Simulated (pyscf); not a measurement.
Addition across a multiple bond or ene-type step: `[O]=[B][OH]` + `[CH4]` → `[CH3][B]([OH])[OH]`

Gas phase, singlet surface, charge 0. Bonds broken: C5–H6. Bonds formed: B2–C5, O3–H6. Optimised with ωB97X-D3(BJ)/def2-SVP in PySCF. Correlated levels are frozen-core, on RHF or UHF. ΔMP2 is the change of the MP2 total energy from the triple- to the quadruple-zeta basis.

Transition state (Å):

```xyz
9

O     -2.4721     0.0585     0.4445
B     -1.3176    -0.5943     0.1682
O     -0.7493    -1.7304     0.3278
H     -2.5276     0.9675     0.1388
C     -0.1035     0.5180    -0.7684
H     -0.0466    -0.7343    -0.3351
H      0.9154     0.2948    -1.1345
H     -0.7057     0.7792    -1.6501
H     -0.0111     1.3600    -0.0681
```

One imaginary mode, 1559i cm⁻¹; descent along it reached the two sides named, in the forms told below.

| bond | change | reactant side (Å) | saddle | product side |
|---|---|---|---|---|
| C5–H6 | breaks | 1.100 | 1.326 | 2.6 |
| B2–C5 | forms | 3.3 | 1.894 | 1.593 |
| O3–H6 | forms | 3.0 | 1.388 | 0.961 |

Electronic energies relative to the separated reactants (kcal/mol):

| level | barrier | reaction energy | reverse barrier |
|---|---|---|---|
| ωB97X-D3(BJ)/def2-TZVP | 44.6 | -25.7 | 70.3 |
| PBE/def2-TZVP | 38.6 | -22.4 | 61.0 |
| r²SCAN/def2-TZVP | 39.9 | -25.0 | 64.9 |
| B3LYP-D3(BJ)/def2-TZVP | 46.2 | -21.8 | 68.0 |
| PBE0-D3(BJ)/def2-TZVP | 39.8 | -27.2 | 67.0 |
| M06-2X/def2-TZVP | 44.2 | -25.6 | 69.8 |
| ωB97M-D3(BJ)/def2-TZVP | 44.8 | -24.1 | 68.9 |
| HF/def2-TZVP | 63.4 | -22.1 | 85.5 |
| MP2/def2-QZVPP | 44.5 | -23.7 | 68.2 |
| CCSD/def2-TZVPP | 48.9 | -25.3 | 74.2 |
| CCSD(T)/def2-TZVPP | 46.2 | -24.9 | 71.0 |
| CCSD(T)/def2-TZVPP + ΔMP2(QZVPP) | 45.9 | -24.9 | 70.8 |

With CCSD(T)/def2-TZVPP + ΔMP2(QZVPP) energies and thermal terms (ideal gas, 1 atm, RRHO with modes under 100 cm⁻¹ raised to 100, one conformer), in kcal/mol:

```json
[
 {"T (K)": "298", "ΔH‡": "44.2", "ΔG‡": "53.9", "ΔH": "-22.4"},
 {"T (K)": "600", "ΔH‡": "44.7", "ΔG‡": "63.5", "ΔH": "-21.9"},
 {"T (K)": "900", "ΔH‡": "45.6", "ΔG‡": "72.6", "ΔH": "-20.8"},
 {"T (K)": "1200", "ΔH‡": "46.5", "ΔG‡": "81.5", "ΔH": "-19.6"}
]
```

On the product side the descent ends in a point that may be a rotor saddle (no frequency run), 2.2 kcal/mol over the lowest form found (the product used for the reaction energies, which itself keeps a soft imaginary mode, 19i cm⁻¹) and 68.2 kcal/mol under the saddle at ωB97X-D3(BJ)/def2-TZVP. One saddle was located; it need not be the lowest between these sides. The CCSD(T) − MP2 part came from the unnamed code, without density fitting, on the same reference.
